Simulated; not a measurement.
Program: an electronic-structure code.

input.yaml

```yaml
crystal:
  periodic: [false, false, false]
  atoms:
    - { symbol: B, position_ang: [0.306698, 0.0, 0.124925] }
    - { symbol: F, position_ang: [0.364846, 0.0, 1.447828] }
    - { symbol: H, position_ang: [1.334327, 0.0, -0.475726] }
    - { symbol: H, position_ang: [-0.769572, 0.0, -0.383327] }
basis:
  gaussian: { orbitals: def2-mTZVP }
hamiltonian:
  xc: b3lyp
  dispersion: d4
neb:
  order_check: false
  images: 1
  f_tol: 0.05
  max_iterations: 8
  climbing: false
  final_atoms:
    - { symbol: B, position_ang: [-0.37524691, -3.313e-05, -0.44097149] }
    - { symbol: F, position_ang: [1.80362636, 9.78e-06, 1.52007886] }
    - { symbol: H, position_ang: [1.09625468, 1.167e-05, 0.87278092] }
  initial_path: idpp
```

Launched with:

```bash
$ dft run input.yaml --threads 1 --pin off --max-ram 2048MiB --backend cpu --events-out ev --progress --plain --runs-dir out
```

What happens when this is run?

The input was rejected before any iteration.

```
Error: invalid value for `neb.final_atoms`: lists 3 atoms but crystal.atoms has 4 — the final endpoint must contain the same atoms in the same order
```

Run time: the B3LYP-D4/def2-mTZVP path search behind this (4 atoms in its input) lasted 0.02 s of wall time on one thread of Arm Neoverse V2. The host was shared, and the program was a development build.
